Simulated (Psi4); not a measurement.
# CH2F2 (difluoromethane) at M06-L/aug-pcseg-1 (sweep point 2)

What is the vertical ionisation energy of CH2F2 (difluoromethane) at M06-L/aug-pcseg-1 (sweep point 2)? 

The calculation is run with Psi4 1.11.

### 1 Starting point

CH2F2: 5 atoms, total charge 0, spin state singlet. SMILES: `FCF`. The coordinates come from a PBE0-D4/def2-TZVP relaxation.

Bond lengths: F1–C2 1.351 Å, C2–F3 1.351 Å, C2–H4 1.093 Å, C2–H5 1.094 Å. Angles: F1–C2–F3 108.6°, F1–C2–H4 108.8°, F1–C2–H5 108.8°, F3–C2–H4 108.8°, F3–C2–H5 108.8°, H4–C2–H5 113.0°.

### 2 The energy at M06-L/aug-pcseg-1 (sweep point 2)

Contents of calc.in:

```
memory 1600 mb

molecule {
  0 1
  F     -1.073300     0.191200     0.698300
  C      0.010100    -0.016900    -0.082300
  F      1.090500    -0.179200     0.713200
  H     -0.142700    -0.932900    -0.659500
  H      0.165300     0.864200    -0.711100
  units angstrom
  symmetry c1
}

set basis aug-pcseg-1
set reference rks
set puream true
set scf_type pk
set dft_radial_points 99
set dft_spherical_points 590

energy_value, wavefunction = energy("m06-l", return_wfn=True)
print_variables()
```

Command:

```sh
$ psi4 calc.in calc.out -n 1
```

calc.out:

```text
[...]
  Running in c1 symmetry.
[...]
  Nuclear repulsion =   77.468210530799951
[...]
  Multiplicity = 1
[...]
  Nalpha       = 13
  Nbeta        = 13
[...]
    Number of basis functions: 87
[...]
   @RKS iter   1:  -238.82584468320118   -3.05609e-01   5.12752e-03 ADIIS/DIIS
[...]
   @RKS iter   7:  -238.90793475708080   -1.14665e-07   8.31594e-07 DIIS
[...]
    Orbital Energies [Eh]
    ---------------------
    Doubly Occupied:
       1A    -24.506776     2A    -24.506758     3A    -10.214421
       4A     -1.248949     5A     -1.196802     6A     -0.677988
       7A     -0.519293     8A     -0.514321     9A     -0.512395
      10A     -0.390317    11A     -0.383004    12A     -0.371554
      13A     -0.312410
[...]
  @RKS Final Energy:  -238.90793475708080
   => Energetics <=
    Nuclear Repulsion Energy =             77.4682105307999507
    One-Electron Energy =                -484.5867744976103495
    Two-Electron Energy =                 195.2603427713302153
    DFT Exchange-Correlation Energy =     -27.0497135616006332
    Empirical Dispersion Energy =           0.0000000000000000
    VV10 Nonlocal Energy =                  0.0000000000000000
    Total Energy =                       -238.9079347570807954
[...]
 Multipole Moments:
 ------------------------------------------------------------------------------------
     Multipole            Electronic (a.u.)      Nuclear  (a.u.)        Total (a.u.)
 ------------------------------------------------------------------------------------
 L = 1.  Multiply by 2.5417464519 to convert [e a0] to [Debye]
 Dipole X            :         -0.0037363            0.0050676            0.0013313
 Dipole Y            :          0.0551488           -0.0757344           -0.0205855
 Dipole Z            :          1.9032657           -2.6109082           -0.7076425
 Magnitude           :                                                    0.7079431
[...]
```

Wall time 11 s (1 thread of Intel Xeon 6975P-C (Granite Rapids), shared host); peak memory 0.91 GiB.

### 3 The doublet cation, same level

Contents of job.in:

```
memory 1600 mb

molecule mol {
  1 2
  F     -1.073300     0.191200     0.698300
  C      0.010100    -0.016900    -0.082300
  F      1.090500    -0.179200     0.713200
  H     -0.142700    -0.932900    -0.659500
  H      0.165300     0.864200    -0.711100
  units angstrom
  symmetry c1
}

set {
  reference            uks
  puream               true
  scf_type             pk
  dft_radial_points    99
  dft_spherical_points 590
  maxiter              150
}

result = energy('m06-l/aug-pcseg-1')
```

Command:

```sh
$ psi4 -i job.in -o job.out -n 1
```

job.out:

```text
[...]
  Running in c1 symmetry.
[...]
  Nuclear repulsion =   77.468210530799951
[...]
  Multiplicity = 2
[...]
  Nalpha       = 13
  Nbeta        = 12
[...]
    Number of basis functions: 87
[...]
   @UKS iter   1:  -238.42000917224178    1.00226e-01   2.40786e-03 DIIS/ADIIS
[...]
   @UKS iter   9:  -238.44193048793963   -1.57603e-08   2.67331e-07 DIIS
[...]
   @S^2 Observed:                7.526417625E-01
[...]
    Orbital Energies [Eh]
    ---------------------
    Alpha Occupied:
       1A    -24.882306     2A    -24.882290     3A    -10.566864
       4A     -1.603994     5A     -1.552817     6A     -1.026731
       7A     -0.870663     8A     -0.859867     9A     -0.855760
      10A     -0.755646    11A     -0.724085    12A     -0.711556
      13A     -0.675768
    Alpha Virtual:
      14A     -0.239293    15A     -0.234950    16A     -0.208952
      17A     -0.193515    18A     -0.129185    19A     -0.114003
      20A     -0.108897    21A     -0.104368    22A     -0.066469
      23A     -0.063682    24A     -0.052736    25A     -0.046199
[...]
  @UKS Final Energy:  -238.44193048793963
   => Energetics <=
    Nuclear Repulsion Energy =             77.4682105307999507
    One-Electron Energy =                -475.6281071957712925
    Two-Electron Energy =                 186.3178248716346275
    DFT Exchange-Correlation Energy =     -26.5998586946028759
    Empirical Dispersion Energy =           0.0000000000000000
    VV10 Nonlocal Energy =                  0.0000000000000000
    Total Energy =                       -238.4419304879396293
[...]
 Multipole Moments:
 ------------------------------------------------------------------------------------
     Multipole            Electronic (a.u.)      Nuclear  (a.u.)        Total (a.u.)
 ------------------------------------------------------------------------------------
 L = 1.  Multiply by 2.5417464519 to convert [e a0] to [Debye]
 Dipole X            :         -0.0024472            0.0050676            0.0026204
 Dipole Y            :          0.0367171           -0.0757344           -0.0390173
 Dipole Z            :          1.2644023           -2.6109082           -1.3465059
 Magnitude           :                                                    1.3470736
[...]
```

It took 19 s on 1 thread of Intel Xeon 6975P-C (Granite Rapids), shared host; peak memory 0.92 GiB.

### 4 Summary of results

At M06-L/aug-pcseg-1 (sweep point 2):

| quantity | value |
| --- | --- |
| singlet CH2F2: total energy | -238.90793 Eh |
| singlet CH2F2: dipole moment | 1.80 D |
| singlet CH2F2: HOMO energy | -8.50 eV |
| singlet CH2F2: LUMO energy | -0.28 eV |
| singlet CH2F2: HOMO–LUMO gap | 8.22 eV |
| doublet cation: total energy | -238.44193 Eh |
| doublet cation: HOMO energy (highest over α and β) | -18.39 eV |
| doublet cation: LUMO energy (lowest over α and β) | -16.88 eV |
| doublet cation: ⟨S²⟩ | 0.753 |
| vertical ionisation energy (to the doublet cation) | 12.681 eV |

In words: Removing an electron at fixed nuclei costs 12.68 eV (292 kcal/mol). The negative HOMO energy of the first species, 8.50 eV, lies 4.18 eV below that difference.
